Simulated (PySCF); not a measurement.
Gas-phase reaction: 6 CH₃COOH = C₂H₆ + C₄H₆ (butadiene) + 6 HCOOH

Computed with PySCF and rigid-rotor harmonic-oscillator thermochemistry at 1 bar. Table values come from the NASA 1993 polynomials. † marks an energy on the PBE0/def2-TZVP geometry and frequencies; other levels use their own. All species are closed-shell singlets.

PBE/def2-SVP gives ΔH°(298 K) = 355.6 kJ.

Q: What does BLYP/def2-TZVP† give, and where does the table lie?

A: BLYP/def2-TZVP†: 261.3 kJ. Table: 348.2 kJ.
